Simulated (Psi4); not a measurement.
# CH5OSi (SMILES [CH2]O[SiH3]) at UTPSSh/6-311+G(d,p)

What is the vertical doublet–quartet gap of CH5OSi at UTPSSh/6-311+G**? 

The results are computed with Psi4 1.11.

2 further runs of the same task are left out: 2 set aside as unsound or not needed.

### 1 The molecule

CH5OSi: 8 atoms, total charge 0, spin state doublet. SMILES: `[CH2]O[SiH3]`. The shape is that of a GFN2-xTB optimisation. This is one conformer, not always the lowest.

Bond lengths: C1–O2 1.332 Å, O2–Si3 1.623 Å, C1–H4 1.072 Å, C1–H5 1.073 Å, Si3–H6 1.463 Å, Si3–H7 1.461 Å, Si3–H8 1.461 Å. Angles: C1–O2–Si3 139.9°, O2–C1–H4 116.8°, O2–C1–H5 120.2°, O2–Si3–H6 111.7°, O2–Si3–H7 104.7°, O2–Si3–H8 104.9°, H4–C1–H5 122.5°, H6–Si3–H7 111.2°, H6–Si3–H8 111.3°, H7–Si3–H8 112.7°.

### 2 Energy and forces at UTPSSh/6-311+G(d,p)

ch5osi_ase.py reads:

```python
import numpy as np
from ase.calculators.psi4 import Psi4
from ase import Atoms

mol = Atoms(['C', 'O', 'Si', 'H', 'H', 'H', 'H', 'H'], positions=[
    [-0.581920, 0.826180, -1.214720],
    [-0.012450, -0.205200, -0.592390],
    [0.424400, -0.667790, 0.900730],
    [-0.643270, 0.771430, -2.283780],
    [-0.837430, 1.712660, -0.667600],
    [0.108040, 0.354200, 1.898660],
    [1.865790, -0.892550, 0.813090],
    [-0.323150, -1.898940, 1.146010],
])
calc = Psi4(atoms=mol, method='tpssh', basis='6-311+G**', memory='1600MB', num_threads=1, charge=0, multiplicity=2, label='ch5osi', reference='uks')
calc.psi4.set_options({'puream': True, 'e_convergence': 1e-09, 'd_convergence': 1e-08, 'scf_type': 'pk', 'dft_radial_points': 99, 'dft_spherical_points': 590, 'maxiter': 200})
mol.calc = calc

forces = mol.get_forces()
print(f'energy: {mol.get_potential_energy():.6f} eV')
print('forces / eV A^-1')
print(np.round(forces, 5))
```

Command:

```bash
python ch5osi_ase.py
```

ch5osi.dat:

```text
[...]
  Running in c1 symmetry.
[...]
  Nuclear repulsion =  110.796601396130228
[...]
  Multiplicity = 2
[...]
  Nalpha       = 17
  Nbeta        = 16
[...]
    Number of basis functions: 104
[...]
   @UKS iter   1:  -405.63468495037648   -3.10544e-01   6.98452e-03 DIIS/ADIIS
[...]
   @UKS iter  12:  -405.84510054741065   -7.73070e-12   5.13935e-09 DIIS
[...]
   @S^2 Observed:                7.547132514E-01
[...]
    Orbital Energies [Eh]
    ---------------------
    Alpha Occupied:
       1A    -65.995669     2A    -19.074500     3A    -10.160588
       4A     -5.236024     5A     -3.586049     6A     -3.582248
       7A     -3.581811     8A     -1.035702     9A     -0.675716
      10A     -0.540981    11A     -0.463517    12A     -0.456525
      13A     -0.417908    14A     -0.357892    15A     -0.334863
      16A     -0.303314    17A     -0.162457
    Alpha Virtual:
      18A     -0.014574    19A      0.007462    20A      0.027694
      21A      0.033803    22A      0.036795    23A      0.053162
      24A      0.057049    25A      0.063039    26A      0.082558
[...]
  @UKS Final Energy:  -405.84510054741065
   => Energetics <=
    Nuclear Repulsion Energy =            110.7966013961302281
    One-Electron Energy =                -778.8620710044823454
    Two-Electron Energy =                 295.5694854427528639
    DFT Exchange-Correlation Energy =     -33.3491163818113776
    Empirical Dispersion Energy =           0.0000000000000000
    VV10 Nonlocal Energy =                  0.0000000000000000
    Total Energy =                       -405.8451005474106523
[...]
 Multipole Moments:
 ------------------------------------------------------------------------------------
     Multipole            Electronic (a.u.)      Nuclear  (a.u.)        Total (a.u.)
 ------------------------------------------------------------------------------------
 L = 1.  Multiply by 2.5417464519 to convert [e a0] to [Debye]
 Dipole X            :          0.2421177           -0.2071559            0.0349618
 Dipole Y            :         -0.8132810            0.9557711            0.1424900
 Dipole Z            :         -0.3937325            0.7072328            0.3135003
 Magnitude           :                                                    0.3461332
[...]
  -Total Gradient:
     Atom            X                  Y                   Z
    ------   -----------------  -----------------  -----------------
       1        0.008115921915    -0.011375720453     0.006605458054
       2       -0.000620382290     0.006355227214     0.018785440905
       3       -0.003936688076     0.005373374918    -0.009085277977
       4       -0.000400858800     0.001611306556     0.006000400791
       5        0.001340845763    -0.006535557553    -0.005543305515
       6        0.001697448568    -0.005765727103    -0.006524306272
       7       -0.007738033742     0.003066695653    -0.004453607733
       8        0.001552134970     0.007259835979    -0.005774690490
[...]
```

On the terminal:

```text
energy: -11043.607697 eV
forces / eV A^-1
[[-0.41734  0.58496 -0.33967]
 [ 0.0319  -0.3268  -0.96599]
 [ 0.20243 -0.27631  0.46718]
 [ 0.02061 -0.08286 -0.30855]
 [-0.06895  0.33607  0.28505]
 [-0.08729  0.29649  0.33549]
 [ 0.39791 -0.1577   0.22901]
 [-0.07981 -0.37332  0.29695]]
```

Wall time 78 s (1 thread of AMD EPYC 9R45 (Zen 5), shared host); peak memory 0.72 GiB.

### 3 The quartet at the same level

job.py reads:

```python
import psi4

psi4.set_memory(1600000000)
psi4.set_num_threads(1)
psi4.set_output_file('psi4.out', False)

geom = psi4.geometry("""
0 4
C     -1.09966943     1.56125393    -2.29548812
O     -0.02352709    -0.38777180    -1.11945486
Si     0.80199977    -1.26194021     1.70213301
H     -1.21560412     1.45779142    -4.31571873
H     -1.58251335     3.23645834    -1.26158116
H      0.20416601     0.66934099     3.58794740
H      3.52583211    -1.68667505     1.53651741
H     -0.61066500    -3.58847653     2.16564504
units bohr
symmetry c1
""")

options = {'basis': '6-311+G**', 'reference': 'uks', 'puream': True, 'e_convergence': 1e-09, 'd_convergence': 1e-08, 'scf_type': 'pk', 'dft_radial_points': 99, 'dft_spherical_points': 590, 'maxiter': 200}
psi4.set_options(options)

e_tot, wfn = psi4.gradient('tpssh', molecule=geom, return_wfn=True)
print('gradient / Eh bohr^-1')
print(e_tot.np.round(6))
print(f'energy = {wfn.energy():.10f} Eh')
```

Command:

```bash
python job.py
```

psi4.out, shortened:

```text
[...]
  Running in c1 symmetry.
[...]
  Nuclear repulsion =  110.796601423449161
[...]
  Multiplicity = 4
[...]
  Nalpha       = 18
  Nbeta        = 15
[...]
    Number of basis functions: 104
[...]
   @UKS iter   1:  -405.31263270591091    1.15073e-02   7.35927e-03 ADIIS/DIIS
[...]
   @UKS iter  20:  -405.58356351721051   -4.32010e-12   3.81559e-09 DIIS
[...]
   @S^2 Observed:                3.759591928E+00
[...]
  @UKS Final Energy:  -405.58356351721051
   => Energetics <=
    Nuclear Repulsion Energy =            110.7966014234491610
    One-Electron Energy =                -777.3624133748417080
    Two-Electron Energy =                 294.1986510664685852
    DFT Exchange-Correlation Energy =     -33.2164026322865382
    Empirical Dispersion Energy =           0.0000000000000000
    VV10 Nonlocal Energy =                  0.0000000000000000
    Total Energy =                       -405.5835635172105071
[...]
 Multipole Moments:
 ------------------------------------------------------------------------------------
     Multipole            Electronic (a.u.)      Nuclear  (a.u.)        Total (a.u.)
 ------------------------------------------------------------------------------------
 L = 1.  Multiply by 2.5417464519 to convert [e a0] to [Debye]
 Dipole X            :         -0.2463186           -0.2071559           -0.4534744
 Dipole Y            :         -0.0919659            0.9557710            0.8638052
 Dipole Z            :         -1.3928866            0.7072328           -0.6856538
 Magnitude           :                                                    1.1924427
[...]
  -Total Gradient:
     Atom            X                  Y                   Z
    ------   -----------------  -----------------  -----------------
       1        0.007429735294     0.000987616361     0.027365534213
       2        0.019651810709    -0.032825263657     0.036085043675
       3       -0.037142760061     0.064384889617    -0.052569202644
       4        0.000213651082    -0.000437760886     0.008357472943
       5       -0.000273469694    -0.005620739046    -0.008602257020
       6        0.008132458299    -0.022339598477    -0.012692103002
       7       -0.012010044196    -0.007982121229     0.002834555123
       8        0.014008763509     0.003822953688    -0.000769154337
[...]
```

The script printed:

```text
gradient / Eh bohr^-1
[[ 0.00743   0.000988  0.027366]
 [ 0.019652 -0.032825  0.036085]
 [-0.037143  0.064385 -0.052569]
 [ 0.000214 -0.000438  0.008357]
 [-0.000273 -0.005621 -0.008602]
 [ 0.008132 -0.02234  -0.012692]
 [-0.01201  -0.007982  0.002835]
 [ 0.014009  0.003823 -0.000769]]
energy = -405.5835635172 Eh
```

Wall time 1.9 min (1 thread of AMD EPYC 9R45 (Zen 5), shared host); peak memory 0.71 GiB.

### 4 Outcome

At UTPSSh/6-311+G**:

```
                                        quantity          value
                           doublet: total energy  -405.84510 Eh
                          doublet: dipole moment         0.88 D
     doublet: HOMO energy (highest over α and β)       -4.42 eV
      doublet: LUMO energy (lowest over α and β)       -1.17 eV
                                   doublet: ⟨S²⟩          0.755
               doublet: largest force on an atom     1.020 eV/Å
                           quartet: total energy  -405.58356 Eh
                          quartet: dipole moment         3.03 D
     quartet: HOMO energy (highest over α and β)       -1.90 eV
                                   quartet: ⟨S²⟩          3.760
               quartet: largest force on an atom     4.682 eV/Å
vertical energy of the quartet above the doublet       7.117 eV
```

**Reading.** At this shape the quartet lies 7.12 eV (164 kcal/mol) above the doublet. The largest force (doublet) is 1.02 eV/Å: the shape isn't a stationary point for this species at this level.
